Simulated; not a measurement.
**HSE06/cc-pVDZ run of C2H7B (SMILES BCC)**

What is the energy change on altering one bond length of C2H7B at HSE06/cc-pVDZ? 

Program for the calculation: unnamed code.

47 further runs of the same task are left out: 47 set aside as unsound or not needed. Runs told in other sessions of the task aren't counted.

### Step 1. The structure to begin with

C2H7B has 10 atoms, charge 0, and is taken as a singlet. SMILES: `BCC`. The coordinates come from a PBE0-D4/def2-TZVP relaxation.

Bond lengths: B1–C2 1.551 Å, C2–C3 1.522 Å, B1–H4 1.200 Å, B1–H5 1.199 Å, C2–H6 1.102 Å, C2–H7 1.102 Å, C3–H8 1.093 Å, C3–H9 1.093 Å, C3–H10 1.093 Å. Some angles: B1–C2–C3 118.3°, B1–C2–H6 106.6°, B1–C2–H7 106.4°, C3–C2–H6 111.1°, C3–C2–H7 111.1°, C2–B1–H4 122.2°, C2–B1–H5 119.5°, C2–C3–H8 112.2°, C2–C3–H9 111.1°, C2–C3–H10 111.1°.

### Step 2. A single-point energy at HSE06/cc-pVDZ

The input, molecule.yaml:

```yaml
crystal:
  periodic: [false, false, false]
  atoms:
    - {symbol: B, position_ang: [-0.923200, 0.854800, -0.729500]}
    - {symbol: C, position_ang: [0.421700, 0.293700, -0.199000]}
    - {symbol: C, position_ang: [0.384700, -0.913600, 0.727600]}
    - {symbol: H, position_ang: [-1.979600, 0.366600, -0.436300]}
    - {symbol: H, position_ang: [-0.919600, 1.807100, -1.458300]}
    - {symbol: H, position_ang: [0.950700, 1.138100, 0.271400]}
    - {symbol: H, position_ang: [1.046800, 0.094100, -1.084500]}
    - {symbol: H, position_ang: [1.384300, -1.226700, 1.039300]}
    - {symbol: H, position_ang: [-0.190300, -0.697600, 1.631400]}
    - {symbol: H, position_ang: [-0.092300, -1.767800, 0.240900]}
basis:
  gaussian:
    orbitals: cc-pVDZ
output: {orbitals: {seedname: orbitals}}
hamiltonian:
  xc: {name: HSE06}
accuracy: high
```

On the command line:

```console
dft run molecule.yaml --threads 1 --pin off --max-ram 2610MiB --events-out events.jsonl --progress --plain --runs-dir runs
```

The log of the run:

```text
Warning: RAYON_NUM_THREADS=1 ignored (pool sized by the plan → 1); use --threads N
Functional definition: HSE06
  name "HSE06"
  parameter a = 0.25
  parameter omega = 0.11/bohr
  exchange = pbe_x - a*pbe_x_sr(omega) + a*exact_x_sr(omega)
  correlation = pbe_c
1881 factors; integrals over basis functions are off by at most 3.1e-9 eV
94 factors; integrals over basis functions are off by at most 1.9e-9 eV
mean field evaluation 1: about -2854.2081 eV, gradient 4.7e1 eV
mean field evaluation 2: about -2851.5582 eV, gradient 5.6e1 eV
mean field evaluation 4: about -2859.9284 eV, gradient 1.0e0 eV
mean field evaluation 8: about -2859.9294 eV, gradient 1.9e-2 eV
mean field evaluation 16: about -2859.9294 eV, gradient 1.0e-7 eV
mean field -2859.92939864 eV, -105.1004668703 hartree, gradient 3.8e-8 eV, S^2 0.000000; 0 other end points of the search recorded, 0 dependent functions left out
reference -2859.92940198 eV, -105.1004669928 hartree; 12, 12 occupied and 65, 65 virtual orbitals, 1881 factors
Total energy: -2859.92940198 eV, -105.1004669928 hartree
```

It took 5.1 s on 1 thread of Arm Neoverse V1, shared host; peak memory 0.22 GiB.

### Step 3. The distorted shape at the same level

The input, molecule.yaml:

```yaml
crystal:
  periodic: [false, false, false]
  atoms:
    - {symbol: B, position_ang: [-1.016991, 0.884748, -0.596639]}
    - {symbol: C, position_ang: [0.327909, 0.323648, -0.066139]}
    - {symbol: C, position_ang: [0.290909, -0.883652, 0.860461]}
    - {symbol: H, position_ang: [-2.073391, 0.396548, -0.303439]}
    - {symbol: H, position_ang: [-1.013391, 1.837048, -1.325439]}
    - {symbol: H, position_ang: [0.856909, 1.168048, 0.404261]}
    - {symbol: H, position_ang: [1.046800, 0.094100, -1.084500]}
    - {symbol: H, position_ang: [1.290509, -1.196752, 1.172161]}
    - {symbol: H, position_ang: [-0.284091, -0.667652, 1.764261]}
    - {symbol: H, position_ang: [-0.186091, -1.737852, 0.373761]}
basis:
  gaussian:
    orbitals: cc-pVDZ
magnetization:
  spin_polarized: false
  initial_magnetization: 0
hamiltonian:
  xc: {name: HSE06}
accuracy: high
output:
  orbitals: {seedname: orbitals}
```

On the command line:

```console
dft run molecule.yaml --threads 1 --pin off --max-ram 2610MiB --events-out events.jsonl --progress --plain --runs-dir runs
```

The log of the run, cut to the lines that bear on the results:

```text
Warning: RAYON_NUM_THREADS=1 ignored (pool sized by the plan → 1); use --threads N
[... 6 set-up lines as earlier in the session ...]
1888 factors; integrals over basis functions are off by at most 3.3e-9 eV
95 factors; integrals over basis functions are off by at most 1.8e-9 eV
mean field evaluation 1: about -2853.9351 eV, gradient 4.7e1 eV
mean field evaluation 2: about -2850.7271 eV, gradient 5.7e1 eV
mean field evaluation 4: about -2859.6393 eV, gradient 1.4e0 eV
mean field evaluation 8: about -2859.6415 eV, gradient 1.7e-2 eV
mean field evaluation 16: about -2859.6415 eV, gradient 4.9e-7 eV
mean field -2859.64145352 eV, -105.0898850824 hartree, gradient 5.2e-8 eV, S^2 0.000000; 0 other end points of the search recorded, 0 dependent functions left out
reference -2859.64145692 eV, -105.0898852072 hartree; 12, 12 occupied and 65, 65 virtual orbitals, 1888 factors
Total energy: -2859.64145692 eV, -105.0898852072 hartree
```

It took 5.4 s on 1 thread of Arm Neoverse V1, shared host; peak memory 0.22 GiB.

### Step 4. Results

Level: HSE06/cc-pVDZ.

| quantity | value |
| --- | --- |
| first shape: total energy | -105.10047 Eh |
| first shape: HOMO energy | -8.30 eV |
| first shape: LUMO energy | -1.52 eV |
| first shape: HOMO–LUMO gap | 6.79 eV |
| distorted shape: total energy | -105.08989 Eh |
| distorted shape: HOMO energy | -8.26 eV |
| distorted shape: LUMO energy | -1.56 eV |
| distorted shape: HOMO–LUMO gap | 6.70 eV |
| energy change with the C2–H7 bond stretched from 1.102 to 1.267 Å | 0.288 eV |

**Reading.** With the C2–H7 bond stretched from 1.102 to 1.267 Å the energy rises by 0.29 eV (6.6 kcal/mol). The first shape isn't relaxed at this level, so the change isn't measured from a minimum.
